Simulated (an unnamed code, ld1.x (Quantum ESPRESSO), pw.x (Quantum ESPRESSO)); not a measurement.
# Ra (Z = 88) (fcc): variants of one TM potential in the solid

```json
{
  "Element": "Ra (Z = 88)",
  "Generator": "ld1.x (Quantum ESPRESSO) 7.5",
  "Type": "norm-conserving Troullier–Martins (Kleinman–Bylander form)",
  "Functional": "PBE",
  "Relativity": "scalar-relativistic",
  "Frozen core": "[Rn]",
  "Valence charge": "2",
  "Reference configuration": "6d0 7s2 7p0",
  "Partial waves": "7s (bound): rc 4.20 bohr; 7p (bound, empty): rc 4.20 bohr; 6d (bound, empty): rc 3.80 bohr",
  "Local potential": "all-electron potential smoothed inside 3.90 bohr (lloc = -1)",
  "Core correction": "Bessel-smoothed model core inside 2.45 bohr"
}
```

Crystal test: fcc Ra in pw.x 7.5, no spin, 9³ k-points, Fermi–Dirac smearing 0.01 Ry, cutoffs set for each file from its atomic test. The reference is all-electron LAPW (unnamed code) with the same functional, mesh and smearing; V0 and B0 come from Birch–Murnaghan fits to the pressures at five volumes. Errors are pseudo minus all-electron; Δ is the rms difference of the E(V) curves that follow from these fits, minima aligned, over ±6 % about the mean V0. Mesh and smearing are coarse, so the numbers serve the comparison and aren't converged zero-temperature values; the lattice is a test structure that the element need not adopt.

The all-electron pressure does not pass through zero within these volumes, so pressures are compared.

Base: This is a poor potential for the solid. Note: ghost state, extra bound levels that the all-electron valence spectrum of the same l lacks: s at -0.21 eV. A true bound ghost makes a file unfit for plane-wave use. The logarithmic derivative shows an extra or strongly shifted pseudo pole above the reference energy (s near -0.02 Ry, p near 0.27 Ry).

| change | cutoffs (Ry) | pw.x | mean pressure error (GPa) |
| --- | --- | --- | --- |
| base | 50/200 | converged; bound ghost | -0.13 |
| core correction none | 35/140 | converged; bound ghost | -0.33 |
| core correction Bessel-smoothed model core inside 2.00 bohr | 50/200 | converged; bound ghost | -0.13 |
| core correction Bessel-smoothed model core inside 2.72 bohr | 50/200 | converged; bound ghost | -0.13 |
| core correction Bessel-smoothed model core inside 3.80 bohr | 50/200 | converged; bound ghost | -0.15 |

(1) Give the row for: core correction Bessel-smoothed model core inside 4.46 bohr.

## Answers

(1) pw.x: converged; bound ghost; mean pressure error (GPa): -0.04.

Cost: 6 of the runs behind this needed 1.6 to 2.2 s of wall time each (median 1.7 s), on one thread of Arm Neoverse V2. The machines were shared, so the times are rough.
